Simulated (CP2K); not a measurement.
# H2S2 (SMILES SS): PBE/DZVP-MOLOPT-SR-GTH (core potential)

Aim: the vertical ionisation energy of H2S2 at PBE/DZVP-MOLOPT-SR-GTH (core potential), from 2 runs. 

Program for the calculation: CP2K 2026.2.

5 further runs of the same task are left out: 4 that didn't finish, 1 set aside as unsound or not needed.

## 1. The system as given

H2S2: 4 atoms, total charge 0, spin state singlet. SMILES: `SS`. The coordinates come from a PBE0-D4/def2-TZVP relaxation.

Bond lengths: S1–S2 2.046 Å, S1–H3 1.347 Å, S2–H4 1.347 Å. Angles: S1–S2–H4 98.6°, S2–S1–H3 98.6°.

## 2. A single-point energy at PBE/DZVP-MOLOPT-SR-GTH (core potential)

molecule.xyz

```xyz
4

S      0.784480    -0.789210     0.166690
S      0.060220     1.121560     0.067360
H     -0.225420    -1.352590     0.856880
H     -0.619290     1.020250    -1.090950
```

job.inp

```
&GLOBAL
 PROJECT_NAME job
 RUN_TYPE ENERGY
 PRINT_LEVEL MEDIUM
&END GLOBAL

&FORCE_EVAL
 METHOD QUICKSTEP
 &DFT
  BASIS_SET_FILE_NAME BASIS_MOLOPT
  POTENTIAL_FILE_NAME GTH_POTENTIALS
  &QS
   METHOD GPW
   EPS_DEFAULT 1.0E-10
  &END QS
  &MGRID
   CUTOFF 400
   REL_CUTOFF 50
   NGRIDS 4
  &END MGRID
  &POISSON
   PERIODIC NONE
   POISSON_SOLVER MULTIPOLE
  &END POISSON
  &SCF
   SCF_GUESS ATOMIC
   EPS_SCF 1.0E-06
   MAX_SCF 150
   ADDED_MOS 5
   &DIAGONALIZATION
    ALGORITHM STANDARD
   &END DIAGONALIZATION
   &MIXING
    METHOD PULAY_MIXING
    ALPHA 0.2
    NBUFFER 8
   &END MIXING
  &END SCF
  &XC
   &XC_FUNCTIONAL PBE
   &END XC_FUNCTIONAL
  &END XC
  &PRINT
   &MOMENTS
    PERIODIC F
    REFERENCE COM
    MAX_MOMENT 1
   &END MOMENTS
   &MO ON
    ENERGIES T
    OCCUPATION_NUMBERS T
    NDIGITS 6
    &EACH
     QS_SCF 0
    &END EACH
    ADD_LAST NUMERIC
   &END MO
   &HIRSHFELD OFF
   &END HIRSHFELD
  &END PRINT
 &END DFT
 &SUBSYS
  &CELL
   ABC 8.4 9.5 8.9
   PERIODIC NONE
  &END CELL
  &TOPOLOGY
   COORD_FILE_NAME molecule.xyz
   COORD_FILE_FORMAT XYZ
   &CENTER_COORDINATES
   &END CENTER_COORDINATES
  &END TOPOLOGY
  &KIND S
   BASIS_SET DZVP-MOLOPT-SR-GTH-q6
   POTENTIAL GTH-PBE-q6
  &END KIND
  &KIND H
   BASIS_SET DZVP-MOLOPT-SR-GTH-q1
   POTENTIAL GTH-PBE-q1
  &END KIND
 &END SUBSYS
&END FORCE_EVAL
```

The run is started by

```sh
OMP_NUM_THREADS=1 cp2k.psmp job.inp > job.out
```

Output:

```text
CP2K| version string:                                       CP2K version 2026.2
[...]
 GLOBAL| Method name                                                        CP2K
[...]
 GLOBAL| Run type                                                         ENERGY
[...]
 DFT| Spin restricted Kohn-Sham (RKS) calculation                            RKS
 DFT| Multiplicity                                                             1
[...]
 DFT| Charge                                                                   0
[...]
 FUNCTIONAL| PBE:
 QS| Method:                                                                 GPW
[...]
 QS| Density cutoff [a.u.]:                                                200.0
[...]
 QS| Relative density cutoff [a.u.]:                                        25.0
[...]
                             - Atoms:                                          4
[...]
                             - Spherical basis functions:                     36
[...]
 Number of electrons:                                                         14
[...]
     1 NoMix/Diag. 0.20E+00    0.7     0.59510302       -21.3736100994 -2.14E+01
[...]
    14 Pulay/Diag. 0.20E+00    0.8     0.00000074       -21.5798835598 -2.25E-06
  *** SCF run converged in    14 steps ***
[...]
  Overlap energy of the core charge distribution:               0.00000021197644
  Self energy of the core charge distribution:                -51.18005507897505
  Core Hamiltonian energy:                                     11.90256873134852
  Hartree energy:                                              22.89581163417826
  Exchange-correlation energy:                                 -5.19820905831179
  Total energy:                                               -21.57988355978362
[...]
                     Mulliken Population Analysis
 #  Atom  Element  Kind  Atomic population                           Net charge
       1     S        1          6.053413                             -0.053413
       2     S        1          6.053890                             -0.053890
       3     H        2          0.946467                              0.053533
       4     H        2          0.946231                              0.053769
 # Total charge                             14.000000                 -0.000000
[...]
  Dipole moment [Debye]
    X= -0.1026509E+01 Y= -0.4063006E+00 Z= -0.2855688E+00  Total=      1.1403287
 ENERGY| Total FORCE_EVAL ( QS ) energy [hartree]            -21.579883559783621
[...]
```

It took 11 s on 1 thread of Arm Neoverse V2, shared host; peak memory 1 GiB.

## 3. The doublet cation at the same level

molecule.xyz is that of step 2.

gas.inp

```
&GLOBAL
  PROJECT gas
  RUN_TYPE ENERGY
  PRINT_LEVEL MEDIUM
&END GLOBAL

&FORCE_EVAL
  METHOD QUICKSTEP
  &DFT
    BASIS_SET_FILE_NAME BASIS_MOLOPT
    POTENTIAL_FILE_NAME GTH_POTENTIALS
    CHARGE 1
    MULTIPLICITY 2
    LSD T
    &QS
      METHOD GPW
      EPS_DEFAULT 1.0E-10
    &END QS
    &MGRID
      CUTOFF 400
      REL_CUTOFF 50
      NGRIDS 4
    &END MGRID
    &POISSON
      PERIODIC NONE
      POISSON_SOLVER MULTIPOLE
    &END POISSON
    &SCF
      SCF_GUESS ATOMIC
      EPS_SCF 1.0E-06
      MAX_SCF 40
      &OT ON
        MINIMIZER CG
        PRECONDITIONER FULL_SINGLE_INVERSE
      &END OT
      &OUTER_SCF
        EPS_SCF 1.0E-06
        MAX_SCF 10
      &END OUTER_SCF
    &END SCF
    &XC
      &XC_FUNCTIONAL PBE
      &END XC_FUNCTIONAL
    &END XC
    &PRINT
      &MOMENTS
        PERIODIC F
        REFERENCE COM
        MAX_MOMENT 1
      &END MOMENTS
      &MO_CUBES
        NLUMO 3
        NHOMO -1
        WRITE_CUBE F
      &END MO_CUBES
      &HIRSHFELD OFF
      &END HIRSHFELD
    &END PRINT
  &END DFT
  &SUBSYS
    &CELL
      ABC [angstrom] 8.4 9.5 8.9
      PERIODIC NONE
    &END CELL
    &TOPOLOGY
      COORD_FILE_NAME molecule.xyz
      COORD_FILE_FORMAT XYZ
      &CENTER_COORDINATES
      &END CENTER_COORDINATES
    &END TOPOLOGY
    &KIND S
      BASIS_SET DZVP-MOLOPT-SR-GTH-q6
      POTENTIAL GTH-PBE-q6
    &END KIND
    &KIND H
      BASIS_SET DZVP-MOLOPT-SR-GTH-q1
      POTENTIAL GTH-PBE-q1
    &END KIND
  &END SUBSYS
&END FORCE_EVAL
```

The run is started by

```sh
OMP_NUM_THREADS=1 cp2k.psmp -i gas.inp > gas.out 2>&1
```

Output:

```text
CP2K| version string:                                       CP2K version 2026.2
[...]
 GLOBAL| Method name                                                        CP2K
[...]
 GLOBAL| Run type                                                         ENERGY
[...]
 DFT| Spin unrestricted (spin-polarized) Kohn-Sham calculation               UKS
 DFT| Multiplicity                                                             2
[...]
 DFT| Charge                                                                   1
[...]
 FUNCTIONAL| PBE:
 QS| Method:                                                                 GPW
[...]
 QS| Density cutoff [a.u.]:                                                200.0
[...]
 QS| Relative density cutoff [a.u.]:                                        25.0
[...]
                             - Atoms:                                          4
[...]
                             - Spherical basis functions:                     36
[...]
 Number of electrons:                                                          7
[...]
     1 OT CG       0.80E-01    1.1     0.13126124       -20.3484223414 -2.03E+01
[...]
    36 OT CG       0.19E+00    1.2     0.00000086       -21.2301103942 -5.41E-11
  *** SCF run converged in    36 steps ***
[...]
  Overlap energy of the core charge distribution:               0.00000021197644
  Self energy of the core charge distribution:                -51.18005507897505
  Core Hamiltonian energy:                                     11.55103437047325
  Hartree energy:                                              23.27205111748877
  Exchange-correlation energy:                                 -4.87314101511955
  Total energy:                                               -21.23011039415614
[...]
                     Mulliken Population Analysis
 #  Atom  Element  Kind  Atomic population (alpha,beta) Net charge  Spin moment
       1     S        1         3.048936     2.571696     0.379368     0.477240
       2     S        1         3.048442     2.573605     0.377952     0.474837
       3     H        2         0.451304     0.427448     0.121247     0.023856
       4     H        2         0.451318     0.427251     0.121432     0.024067
 # Total charge and spin        7.000000     6.000000     1.000000     1.000000
[...]
  Dipole moment [Debye]
    X= -0.1641926E+01 Y= -0.6542599E+00 Z= -0.4583249E+00  Total=      1.8259348
[...]
 HOMO - LUMO gap [eV] :    0.074075
 ENERGY| Total FORCE_EVAL ( QS ) energy [hartree]            -21.230110394156142
[...]
```

It took 68 s on 1 thread of Arm Neoverse V2, shared host; peak memory 0.77 GiB.

## 4. Results

Level: PBE/DZVP-MOLOPT-SR-GTH (core potential).

```
                                          quantity         value
                        singlet H2S2: total energy  -21.57988 Eh
                       singlet H2S2: dipole moment        1.14 D
                         singlet H2S2: HOMO energy      -5.94 eV
                         singlet H2S2: LUMO energy      -1.61 eV
                       singlet H2S2: HOMO–LUMO gap       4.34 eV
                      doublet cation: total energy  -21.23011 Eh
doublet cation: HOMO energy (highest over α and β)     -13.16 eV
 doublet cation: LUMO energy (lowest over α and β)     -13.09 eV
                              doublet cation: ⟨S²⟩         0.753
vertical ionisation energy (to the doublet cation)      9.518 eV
```

What this shows: Removing an electron at fixed nuclei costs 9.52 eV (918 kJ/mol). −ε(HOMO) before ionisation, 5.94 eV, is 3.57 eV below this ionisation energy.
